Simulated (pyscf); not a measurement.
# Hydrogen abstraction: `[OH][Sn][OH]` [singlet] + `[CH3]` [doublet] -> `[O]=[Sn][OH]` [doublet] + `[CH4]`

Gas phase, doublet surface, charge 0. Bonds broken: O1–H4. Bonds formed: H4–C6. PySCF, gas phase, ωB97X-D3(BJ)/def2-SVP geometries.

Transition state (Å):

```xyz
9

O     -1.7159     0.5919     1.0117
Sn    -1.8671    -1.3697     1.4104
O     -0.7719    -2.1134    -0.0767
H     -1.0105     0.8812     0.0373
H     -0.3908    -1.4938    -0.7089
C     -0.2595     1.0032    -0.9639
H      0.6948     0.5228    -0.7116
H     -0.7748     0.5307    -1.8104
H     -0.1622     2.0894    -1.0859
```

One imaginary mode, 1603i cm⁻¹; descent along it reached the two sides named, in the forms told below.

| bond | change | reactant side (Å) | saddle | product side |
|---|---|---|---|---|
| O1–H4 | breaks | 0.967 | 1.237 | 2.7 |
| H4–C6 | forms | 2.6 | 1.257 | 1.100 |

Electronic energies relative to the separated reactants (eV):

| level | barrier | reaction energy | reverse barrier |
|---|---|---|---|
| ωB97X-D3(BJ)/def2-TZVP | 0.53 | +0.36 | 0.17 |
| PBE/def2-TZVP | 0.23 | +0.33 | -0.09 |
| r²SCAN/def2-TZVP | 0.41 | +0.42 | 0.00 |
| B3LYP-D3(BJ)/def2-TZVP | 0.40 | +0.35 | 0.04 |
| PBE0-D3(BJ)/def2-TZVP | 0.43 | +0.39 | 0.05 |
| M06-2X/def2-TZVP | 0.63 | +0.50 | 0.14 |
| ωB97M-D3(BJ)/def2-TZVP | 0.60 | +0.41 | 0.19 |
| HF/def2-TZVP | 1.29 | +0.07 | 1.21 |

With ωB97M-D3(BJ)/def2-TZVP energies and thermal terms (ideal gas, 1 atm, RRHO with modes under 100 cm⁻¹ raised to 100, one conformer, R ln 2 for chiral ones without a mode under 150 cm⁻¹), in eV:

```
T (K)   ΔH‡   ΔG‡     ΔH     ΔG
-----  ----  ----  -----  -----
298    0.55  0.95  +0.50  +0.51
600    0.55  1.36  +0.45  +0.54
900    0.57  1.76  +0.43  +0.59
1200   0.60  2.16  +0.41  +0.64
```

On the product side the descent ends in a complex (not fully relaxed), 0.22 eV under the separated species and 0.38 eV under the saddle at ωB97X-D3(BJ)/def2-TZVP. At PBE the saddle lies under the separated products, which points to a path from their complex (located at ωB97X-D3(BJ) alone), and parting the products costs more than the saddle. This is the saddle that the search found; another between the same sides may lie lower. The angle at the transferred H is 172°. In the product radical both Sn–O bonds have nearly the same, single-bond length, so it is better read as the oxyl `[O][Sn][OH]` than as the Sn=O form that its SMILES draws. Elements past Kr carry the def2 core potentials, without spin-orbit coupling.
